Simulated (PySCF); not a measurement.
Level of theory: core-valence-separated Tamm–Dancoff BHandHLYP/aug-pcX-1 (pcseg-1 on H) in PySCF, non-relativistic, gas phase, PBE0-D3(BJ)/def2-SVP geometry. No empirical shift is added; at this level the pattern usually sits a few eV under experiment.

Main lines of an unknown, eV (oscillator strength): C K: 283.4 (0.081), 285.3 (0.011), 285.5 (0.009), 285.7 (0.025), 285.9 (0.020); O K: 528.6 (0.051). Listed: the first five lines at most of each edge with a tenth or more of its strongest line's intensity; roots within 0.03 eV on the same or equivalent atoms are summed. Only the lowest roots were sought, and the top ones are left out.

**Question.** Which candidate gives them?
A. `C[C@H]1CCOC1`
B. `CC(=O)C(C)C`
C. `C=CCOCC`
D. `C/C=C/OCC`

**Answer.** B. 

- `CC(=O)C(C)C`: C K: 283.4 (0.081), 285.3 (0.011), 285.5 (0.009), 285.7 (0.025), 285.9 (0.020); O K: 528.6 (0.051). First C line listed at 283.4 eV, hole on the ketone carbonyl carbon (1s→π*); first O line listed at 528.6 eV, hole on the ketone oxygen (1s→π*).
- `C[C@H]1CCOC1`: C K: 285.3 (0.009), 285.5 (0.016), 285.7 (0.018), 285.9 (0.027), 286.0 (0.028); O K: 534.0 (0.023), 534.1 (0.010), 534.6 (0.005), 534.9 (0.016), 535.2 (0.004). First C line listed at 285.3 eV, hole on the methyl carbon; first O line listed at 534.0 eV, hole on the cyclic ether oxygen.
- `C=CCOCC`: C K: 282.6 (0.045), 282.6 (0.077), 285.3 (0.010), 285.7 (0.009), 286.1 (0.024); O K: 533.5 (0.012), 534.0 (0.008), 534.5 (0.012), 534.6 (0.005), 534.8 (0.006). First C line listed at 282.6 eV, hole on the terminal =CH2 carbon (1s→π*); first O line listed at 533.5 eV, hole on the ether oxygen.
- `C/C=C/OCC`: C K: 283.3 (0.057), 284.5 (0.070), 285.4 (0.009), 285.5 (0.007), 285.6 (0.015); O K: 533.8 (0.016), 534.5 (0.019), 535.2 (0.004), 535.4 (0.003), 535.8 (0.009). First C line listed at 283.3 eV, hole on the alkene CH carbon (1s→π*); first O line listed at 533.8 eV, hole on the ether oxygen.

One conformer each; other structures than these candidates weren't tested.

Shape of the structure used: `[CH3:1][C:2](=[O:3])[CH:4]([CH3:5])[CH3:6]`: C1–C2–C4–C5 152°.

Cost: 4 timed runs behind this (inputs of 16 atoms) took 24 to 66 s of wall time each, on one thread (processor not recorded).
